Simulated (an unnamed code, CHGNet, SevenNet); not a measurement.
Equilibrium volume per atom (Å³/atom) of solids drawn from the class of elemental solids other than molecular ones, from the machine-learned potential CHGNet 0.3.0 (trained on PBE and PBE+U data); the machine-learned potential CHGNet-r²SCAN (trained on r²SCAN data); the machine-learned potential SevenNet-0 (trained on PBE and PBE+U data); the machine-learned potential SevenNet-l3i5 (trained on PBE and PBE+U data); PBE in the unnamed code (plane waves, PAW); PBEsol (unnamed code, plane waves, PAW); r²SCAN (PAW; the unnamed code).

| solid | CHGNet 0.3.0 | CHGNet-r²SCAN | SevenNet-0 | SevenNet-l3i5 | PBE | PBEsol | r²SCAN |
|---|---|---|---|---|---|---|---|
| hcp Mg | 22.85 | 22.47 | 22.96 | 22.92 | 22.95 | 22.51 | … |
| hcp Ti | 17.44 | 17.38 | 17.41 | 17.37 | 17.39 | 16.73 | … |
| hcp Zn | 15.36 | 14.60 | 15.47 | 15.48 | 15.24 | 14.22 | 14.47 |
| hcp Tl | 31.55 | 29.99 | 31.38 | 31.25 | 31.43 | 28.61 | 30.14 |
| hcp Cd | 22.63 | 21.78 | 22.97 | 23.05 | 22.89 | 21.02 | 21.99 |
| hcp Hf | 22.38 | 22.26 | 22.49 | 22.47 | 22.53 | 21.61 | 22.35 |
| hcp Re | 15.07 | 14.81 | 15.09 | 15.09 | 14.95 | 14.55 | 14.70 |
| hcp Os | 14.36 | 14.15 | 14.36 | 14.36 | 14.28 | 13.89 | 14.02 |
| hcp Y | 32.91 | 33.70 | 32.54 | 32.89 | 32.88 | 31.33 | 33.48 |

Task: What belongs in the gaps?

Result: 
- hcp Mg, r²SCAN: 22.57
- hcp Ti, r²SCAN: 17.31

The levels part most in proportion for hcp Tl (28.61 to 31.55 Å³/atom) and least for hcp Mg (22.47 to 22.96 Å³/atom).

The unnamed code's runs of these crystals have no spin polarisation. A magnetic state wasn't tried for hcp Ti, hcp Y with meta-GGA or hybrid levels, which favour moments.

Caveats: PBE's cell of hcp Tl is about a tenth larger than the published one. This is PBE's own overestimate: PBEsol gives a far smaller cell for the same structure. The unnamed code's density-functional and Hartree–Fock values are scalar-relativistic unless marked +SOC, with PAW data made under PBE.

Machine-learned potentials (CHGNet 0.3.0, CHGNet-r²SCAN, SevenNet-0, SevenNet-l3i5) are trained on DFT data: a solid inside that data is no test of them.
